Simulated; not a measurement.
Born–Oppenheimer molecular dynamics of BH$_{6}$P (8 atoms, charge 0, multiplicity 1). It starts at the highest image of a converged band. Of that band: The profile has 2 maxima (images 2, 4) with wells between them (image 3): this band takes more than one step, which may be the mechanism or a detour left from its start path. A vibrational analysis at the climbing image gives one clearly imaginary mode, 633i cm⁻¹: a first-order saddle point.

Theory: RKS PBE-D4/def2-mTZVP.

```json
{
 "ensemble": "NVE (velocity Verlet)",
 "time step": "0.5 fs",
 "steps asked": "200",
 "starting velocities drawn for": "100 K",
 "seed": "11645"
}
```

First frame:

```xyz
8
Properties=species:S:1:pos:R:3
B -0.063 -0.291 0.186
H 0.102 0.500 1.146
H 0.845 -0.163 -0.579
H -1.230 -0.192 -0.071
P -0.104 -2.366 0.855
H -0.170 -2.630 -0.550
H 1.315 -2.587 0.892
H 0.203 -0.693 1.364
```

Problem. What does the run give?

Solution. All steps were run.

```json
{
 "steps done": "200",
 "time covered": "100 fs",
 "mean temperature over the second half": "290 K",
 "spread of the potential energy over the second half": "2.5 meV per atom",
 "mean potential energy of the second half above the start": "-18.4 meV per atom"
}
```

The conserved energy stayed within 0.048 meV per atom of its start (net change 0.017 meV per atom), so the integration is sound. The kinetic energy rose, since the run started high on the potential surface and went downhill. It ends in pieces (BH3 + H3P), so much of that is their flight and rotation, not heat. A run of 0.1 ps of so small a system gives no equilibrium averages. The orbitals stay closed-shell, which can raise the energy where a bond breaks towards radicals; this wasn't checked here.

Problem. What happens to the structure?

Solution. Between its relaxed ends the band would form B1–P5, H2–H8 and break B1–H2, P5–H8. These pairs go: B1–P5 2.18 → 3.50 Å, H2–H8 1.22 → 2.43 Å, B1–H2 1.25 → 1.18 Å, P5–H8 1.78 → 1.47 Å. In the last frame they stand as before the step (other bonds may differ from the relaxed reactants and products). Also parted: B1–H8 1.27 → 2.03 Å. It ends as BH3 + H3P. Pairs count as bonded within 1.25 times the sum of covalent radii (0.12 Å more for H–H). Another seed would give other details.

Problem. How do temperature and energy run in time?

Solution. 
```tsv
time (fs)	T (K)	potential energy less start (eV)	conserved less start (meV/atom)
0.0	100	0.000	0.00
3.0	52	0.038	0.04
6.0	53	0.037	0.02
9.0	29	0.056	0.03
12.0	31	0.054	0.04
15.0	79	0.016	0.01
18.0	79	0.017	0.04
21.0	111	-0.008	0.01
24.0	105	-0.004	0.03
27.0	117	-0.013	0.03
30.0	139	-0.030	0.02
33.0	166	-0.051	0.03
36.0	204	-0.080	0.02
39.0	216	-0.090	0.04
42.0	281	-0.140	0.01
45.0	279	-0.139	0.04
48.0	299	-0.154	0.01
51.0	282	-0.141	0.03
54.0	289	-0.147	0.03
57.0	315	-0.167	0.01
60.0	313	-0.165	0.03
63.0	324	-0.174	0.01
66.0	298	-0.154	0.04
69.0	322	-0.172	0.01
72.0	300	-0.155	0.04
75.0	326	-0.175	0.01
78.0	292	-0.149	0.04
81.0	288	-0.146	0.02
84.0	272	-0.133	0.03
87.0	277	-0.137	0.02
90.0	277	-0.137	0.02
93.0	262	-0.125	0.03
96.0	251	-0.117	0.02
99.0	234	-0.103	0.03
```

Time of the run: 3.9 min on 1 thread of Arm Neoverse V2 (shared host), peak memory 0.097 GiB.
